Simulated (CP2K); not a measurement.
# C2H6S (ethanethiol) at PBE/def2-SVPD

Aim: the energy change on altering one bond length of C2H6S (ethanethiol) at PBE/def2-SVPD, from 2 runs. 

The calculation is run with CP2K 2026.2.

1 further run of the same task is left out (it didn't finish).

## Step 1: The system as given

C2H6S has 9 atoms, charge 0, and is taken as a singlet. SMILES: `CCS`. Geometry: relaxed at PBE0-D4/def2-TZVP. This is one conformer, not always the lowest.

Bond lengths: C1–C2 1.514 Å, C2–S3 1.813 Å, C1–H4 1.091 Å, C1–H5 1.094 Å, C1–H6 1.093 Å, C2–H7 1.093 Å, C2–H8 1.092 Å, S3–H9 1.343 Å. Some angles: C1–C2–S3 114.1°, C1–C2–H7 110.8°, C1–C2–H8 111.5°, S3–C2–H7 104.0°, S3–C2–H8 109.1°, C2–C1–H4 111.0°, C2–C1–H5 110.6°, C2–C1–H6 111.0°, C2–S3–H9 96.8°, H7–C2–H8 106.9°.

## Step 2: The energy at PBE/def2-SVPD

The input, run.inp:

```
&FORCE_EVAL
 METHOD QS
 &DFT
  BASIS_SET_FILE_NAME ./def2_svpd.basis
  POTENTIAL_FILE_NAME POTENTIAL
  ! Quickstep
  &QS
   METHOD GAPW
   EPS_DEFAULT 1.0E-10
  &END
  ! real-space grids
  &MGRID
   CUTOFF 280
   REL_CUTOFF 50
   NGRIDS 4
  &END
  &POISSON
   PERIODIC NONE
   POISSON_SOLVER WAVELET
  &END
  ! self-consistent field
  &SCF
   SCF_GUESS ATOMIC
   EPS_SCF 1.0E-06
   MAX_SCF 40
   &OT
    MINIMIZER CG
    PRECONDITIONER FULL_SINGLE_INVERSE
    LINESEARCH 3PNT
   &END
   &OUTER_SCF
    EPS_SCF 1.0E-06
    MAX_SCF 10
   &END
  &END
  &XC
   &XC_FUNCTIONAL
    &GGA_X_PBE
    &END
    &GGA_C_PBE
    &END
   &END
  &END
  &PRINT
   &MOMENTS
    PERIODIC F
    REFERENCE COM
    MAX_MOMENT 1
   &END
   &MO_CUBES
    NLUMO 5
    NHOMO -1
    WRITE_CUBE F
   &END
   &LOWDIN ON
   &END
   &HIRSHFELD OFF
   &END
   &MO_MOLDEN ON
    NDIGITS 8
    NLUMO 5
   &END
  &END
 &END
 &SUBSYS
  ! box in angstrom
  &CELL
   ABC 15.4 15.4 15.4
   PERIODIC NONE
  &END
  &COORD
   SCALED T
   C    0.45678117   0.52411656   0.44087403
   C    0.54253312   0.48681266   0.47120974
   S    0.53601623   0.42770422   0.57279416
   H    0.40782662   0.47327045   0.43458247
   H    0.46436688   0.55605552   0.37787013
   H    0.43229026   0.57229578   0.48682922
   H    0.56692532   0.43885487   0.42494805
   H    0.59217338   0.53709448   0.47683442
   H    0.51013961   0.49478994   0.62212987
  &END
  &KIND C
   BASIS_SET def2-SVPD
   POTENTIAL ALL
   LEBEDEV_GRID 194
   RADIAL_GRID 100
  &END
  &KIND S
   BASIS_SET def2-SVPD
   POTENTIAL ALL
   LEBEDEV_GRID 194
   RADIAL_GRID 100
  &END
  &KIND H
   BASIS_SET def2-SVPD
   POTENTIAL ALL
   LEBEDEV_GRID 194
   RADIAL_GRID 100
  &END
 &END
&END

&GLOBAL
 PROJECT_NAME run
 RUN_TYPE ENERGY
 PRINT_LEVEL MEDIUM
&END
```

Started as:

```
$ OMP_NUM_THREADS=1 cp2k.psmp run.inp > run.out
```

What it wrote:

```text
CP2K| version string:                                       CP2K version 2026.2
[...]
 GLOBAL| Method name                                                        CP2K
[...]
 GLOBAL| Run type                                                         ENERGY
[...]
 DFT| Spin restricted Kohn-Sham (RKS) calculation                            RKS
 DFT| Multiplicity                                                             1
[...]
 DFT| Charge                                                                   0
[...]
 FUNCTIONAL| GGA_X_PBE:
[...]
 FUNCTIONAL| GGA_C_PBE:
[...]
 QS| Method:                                                                GAPW
[...]
 QS| Density cutoff [a.u.]:                                                140.0
[...]
 QS| Relative density cutoff [a.u.]:                                        25.0
[...]
                             - Atoms:                                          9
[...]
                             - Spherical basis functions:                    115
[...]
 Number of electrons:                                                         34
[...]
     1 OT CG       0.64E-01    4.6     0.86409688      -462.4494165562 -4.62E+02
[...]
    10 OT CG       0.14E-02    4.1     0.00000090      -477.5496595979 -2.56E-12
  *** SCF run converged in    10 steps ***
[...]
  Overlap energy of the core charge distribution:               0.00000452312744
  Self energy of the core charge distribution:               -238.63182912015878
  Core Hamiltonian energy:                                   -239.71788963396565
  Hartree energy:                                              66.87671846682382
  Exchange-correlation energy:                                 -9.51601401780206
[...]
                     Mulliken Population Analysis
 #  Atom  Element  Kind  Atomic population                           Net charge
       1     C        1          5.540134                              0.459866
       2     C        1          6.312095                             -0.312095
       3     S        2         16.314936                             -0.314936
       4     H        3          1.038390                             -0.038390
       5     H        3          0.990534                              0.009466
       6     H        3          1.053423                             -0.053423
       7     H        3          0.992954                              0.007046
       8     H        3          0.996473                              0.003527
       9     H        3          0.761062                              0.238938
 # Total charge                             34.000000                  0.000000
[...]
  Dipole moment [Debye]
    X= -0.2042848E+00 Y=  0.1342187E+01 Z= -0.1033172E+01  Total=      1.7060605
[...]
 HOMO - LUMO gap [eV] :    5.036429
 ENERGY| Total FORCE_EVAL ( QS ) energy [hartree]           -477.549659597905077
[...]
```

Wall time 27 min (1 thread of Arm Neoverse V1, shared host); peak memory 1.5 GiB.

## Step 3: The distorted shape, same level

The input, molecule.xyz:

```xyz
9

C     -1.737518     0.812162    -0.955864
C      0.639520    -0.221900    -0.114960
S      0.539160    -1.132170     1.449440
H     -2.491418     0.029132    -1.052754
H     -1.620698     1.304022    -1.926124
H     -2.114678     1.554122    -0.248154
H      1.015160    -0.960450    -0.827390
H      1.403980     0.552440    -0.028340
H      0.140660    -0.099050     2.209210
```

The input, job.inp:

```
&GLOBAL
 PROJECT_NAME job
 RUN_TYPE ENERGY
 PRINT_LEVEL MEDIUM
&END GLOBAL

&FORCE_EVAL
 METHOD QS
 &DFT
  BASIS_SET_FILE_NAME ./def2_svpd.basis
  POTENTIAL_FILE_NAME POTENTIAL
  &QS
   METHOD GAPW
   EPS_DEFAULT 1.0E-10
  &END QS
  ! plane-wave cutoff in Ry
  &MGRID
   CUTOFF 280
   REL_CUTOFF 50
   NGRIDS 4
  &END MGRID
  ! isolated system
  &POISSON
   PERIODIC NONE
   POISSON_SOLVER WAVELET
  &END POISSON
  &SCF
   SCF_GUESS ATOMIC
   EPS_SCF 1.0E-07
   MAX_SCF 80
   ADDED_MOS 5
   &DIAGONALIZATION
    ALGORITHM STANDARD
   &END DIAGONALIZATION
   &MIXING
    METHOD PULAY_MIXING
    ALPHA 0.3
    NBUFFER 8
   &END MIXING
  &END SCF
  ! exchange and correlation
  &XC
   &XC_FUNCTIONAL
    &GGA_X_PBE
    &END GGA_X_PBE
    &GGA_C_PBE
    &END GGA_C_PBE
   &END XC_FUNCTIONAL
  &END XC
  &PRINT
   &MOMENTS
    PERIODIC F
    REFERENCE COM
    MAX_MOMENT 1
   &END MOMENTS
   &MO ON
    ENERGIES T
    OCCUPATION_NUMBERS T
    NDIGITS 6
    &EACH
     QS_SCF 0
    &END EACH
    ADD_LAST NUMERIC
   &END MO
   &LOWDIN ON
   &END LOWDIN
   &HIRSHFELD OFF
   &END HIRSHFELD
  &END PRINT
 &END DFT
 ! atoms, cell and kinds
 &SUBSYS
  &CELL
   ABC 15.7 15.7 15.7
   PERIODIC NONE
  &END CELL
  &TOPOLOGY
   COORD_FILE_NAME molecule.xyz
   COORD_FILE_FORMAT XYZ
   &CENTER_COORDINATES
   &END CENTER_COORDINATES
  &END TOPOLOGY
  &KIND C
   BASIS_SET def2-SVPD
   POTENTIAL ALL
   LEBEDEV_GRID 194
   RADIAL_GRID 100
  &END KIND
  &KIND S
   BASIS_SET def2-SVPD
   POTENTIAL ALL
   LEBEDEV_GRID 194
   RADIAL_GRID 100
  &END KIND
  &KIND H
   BASIS_SET def2-SVPD
   POTENTIAL ALL
   LEBEDEV_GRID 194
   RADIAL_GRID 100
  &END KIND
 &END SUBSYS
&END FORCE_EVAL
```

Started as:

```
$ OMP_NUM_THREADS=1 cp2k.psmp job.inp > job.out
```

What it wrote, shortened:

```text
CP2K| version string:                                       CP2K version 2026.2
[...]
 GLOBAL| Method name                                                        CP2K
[...]
 GLOBAL| Run type                                                         ENERGY
[...]
 DFT| Spin restricted Kohn-Sham (RKS) calculation                            RKS
 DFT| Multiplicity                                                             1
[...]
 DFT| Charge                                                                   0
[...]
 FUNCTIONAL| GGA_X_PBE:
[...]
 FUNCTIONAL| GGA_C_PBE:
[...]
 QS| Method:                                                                GAPW
[...]
 QS| Density cutoff [a.u.]:                                                140.0
[...]
 QS| Relative density cutoff [a.u.]:                                        25.0
[...]
                             - Atoms:                                          9
[...]
                             - Spherical basis functions:                    115
[...]
 Number of electrons:                                                         34
[...]
     1 NoMix/Diag. 0.30E+00    4.6     0.68812394      -477.4764247641 -4.77E+02
[...]
    31 Pulay/Diag. 0.30E+00    4.2     0.00000004      -477.4107400264  1.68E-09
  *** SCF run converged in    31 steps ***
[...]
  Overlap energy of the core charge distribution:               0.00000443947645
  Self energy of the core charge distribution:               -238.63182912015878
  Core Hamiltonian energy:                                   -240.17072283931523
  Hartree energy:                                              67.32728562612826
  Exchange-correlation energy:                                 -9.31043221942744
[...]
                     Mulliken Population Analysis
 #  Atom  Element  Kind  Atomic population                           Net charge
       1     C        1          5.677813                              0.322187
       2     C        1          5.794423                              0.205577
       3     S        2         16.355706                             -0.355706
       4     H        3          1.113746                             -0.113746
       5     H        3          1.100578                             -0.100578
[...]
  Dipole moment [Debye]
    X=  0.2624338E+00 Y=  0.6710528E+00 Z=  0.1097033E+00  Total=      0.7288472
 ENERGY| Total FORCE_EVAL ( QS ) energy [hartree]           -477.410740026437168
[...]
```

Run time: 2.5 min. Hardware: 1 thread of Arm Neoverse V1, shared host; peak memory 2.6 GiB.

## Step 4: What came out

Level: PBE/def2-SVPD.

| quantity | value |
| --- | --- |
| first shape: total energy | -477.54966 Eh |
| first shape: dipole moment | 1.71 D |
| first shape: HOMO energy | -5.59 eV |
| first shape: LUMO energy | -0.56 eV |
| first shape: HOMO–LUMO gap | 5.04 eV |
| distorted shape: total energy | -477.41074 Eh |
| distorted shape: dipole moment | 0.73 D |
| distorted shape: HOMO energy | -5.43 eV |
| distorted shape: LUMO energy | -3.37 eV |
| distorted shape: HOMO–LUMO gap | 2.06 eV |
| energy change with the C1–C2 bond stretched from 1.514 to 2.725 Å | 3.780 eV |

In words: One bond (distorted shape) is far stretched, which a spin-restricted single reference describes badly; a broken-symmetry solution may lie lower. With the C1–C2 bond stretched from 1.514 to 2.725 Å the energy rises by 3.78 eV (365 kJ/mol). The first shape isn't relaxed at this level, so the change isn't measured from a minimum. A restricted reference can't describe the breaking bond well at this length.
